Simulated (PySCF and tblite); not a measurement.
Values are calculated unless marked as measured or tabulated.
C₅H₆O, numbered as in [CH:1]#[C:2][CH2:3][CH2:4][CH:5]=[O:6].

The ensemble was built from 90 distance-geometry starts (ETKDG and KDG, MMFF94s, GFN2-xTB) and rests on PBE0-D3(BJ)/def2-SVP geometries. Free energies are PBE0-D3(BJ)/def2-TZVP single points with GFN2-xTB rigid-rotor and vibrational terms (modes under about 100 cm⁻¹ blended into free rotors). Symmetry numbers and mirror images are counted. Conformers within 4 kcal/mol (GFN2-xTB free energy) were kept, 7 at most. GIAO shieldings: PBE0/pcSseg-1. Shifts are against TMS (¹H), TMS (¹³C) at the same level. Programs: PySCF with density fitting and tblite.

List the conformer-averaged shifts at 298.15 K.

¹H: 9.82 (H5, 1H), 2.44 (H4, 2H), 2.37 (H3, 2H), 1.85 (H1, 1H) ppm. ¹³C: 203.0 (C5), 85.8 (C2), 75.5 (C1), 47.1 (C4), 13.0 (C3) ppm.

How do the conformers differ?

Torsions listed: C2–C3–C4–C5, C3–C4–C5–O6. Of a mirror pair one member is shown.
```json
{"conformer": "1", "shape": "179°, -1°", "weight %": "65.2"}
{"conformer": "2", "shape": "-75°, -10°", "weight %": "18.8"}
{"conformer": "3", "shape": "63°, 138°", "weight %": "5.9"}
{"conformer": "4", "shape": "-63°, 144°", "weight %": "5.8"}
{"conformer": "5", "shape": "175°, 132°", "weight %": "4.4"}
```

```csv
signal,1,2,3,4,5,average
H1,1.85,1.72,2.07,1.93,1.96,1.85
H3,2.34,2.41,2.42,2.57,2.38,2.37
H4,2.54,2.37,2.10,2.12,2.29,2.44
H5,9.83,9.83,10.04,9.69,9.56,9.82
C1,75.5,74.2,77.5,77.5,76.3,75.5
C2,85.9,86.6,85.0,85.1,84.5,85.8
C3,12.8,11.8,15.0,14.9,14.5,13.0
C4,47.8,46.5,43.7,44.4,46.7,47.1
C5,203.1,201.3,205.2,204.6,203.0,203.0
```

Which signal moves most, for its nucleus, between 220 and 380 K through the change of populations alone?

H4: 2.49 ppm at 220 K, 2.47 ppm at 260 K, 2.44 ppm at 298.15 K, 2.42 ppm at 340 K, 2.41 ppm at 380 K.

Shifts are unscaled: against experiment ¹³C can be off by 15 ppm or more and ¹H by 0.8 ppm.

The run behind this (12 atoms in its input) took 2.3 min of wall time on one thread of Arm Neoverse V1. The host was shared with other jobs.
